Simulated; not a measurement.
Cuprite Ag2O was calculated with r²SCAN+rVV10 (plane waves, PAW).

Run with plane-wave cutoff 560 eV, 8×8×8 k mesh, Fermi–Dirac smearing 0.01 eV, no spin polarisation, scalar-relativistic PAW data made under PBE.

Pressure at four volumes; x = ln(V/17.622 Å³). One pressure is withheld.

```tsv
V (Å³/atom)	x	P (GPa)
16.565	-0.0619	?
16.917	-0.0408	4.00
17.622	0.0000	0.00
18.679	0.0583	-4.44
```

Q: Pass a parabola P(x) through the three rows shown, estimate the bulk modulus and its pressure derivative near zero pressure, and predict the withheld pressure.

A: Slopes between the rows: (0.00 − (4.00))/(0.0000 − (-0.0408)) = -98.04 and (-4.44 − (0.00))/(0.0583 − (0.0000)) = -76.16 GPa. Their difference over the span 0.0991 is c = 21.88/0.0991 = 220.8 GPa, so P(x) = 4.00 + (-98.04)(x − (-0.0408)) + 220.8 (x − (-0.0408))(x − (0.0000)). At the middle row B = −dP/dx = −[-98.04 + 220.8 × 0.0408] = 89.0 GPa, and B′ = dB/dP = 2c/B = 5.0. At x = -0.0619 the parabola gives 6.36 GPa; the run gives 6.39 GPa. The Birch–Murnaghan fit to the energies at all volumes has B0 = 88.3 GPa and B′ = 5.1.
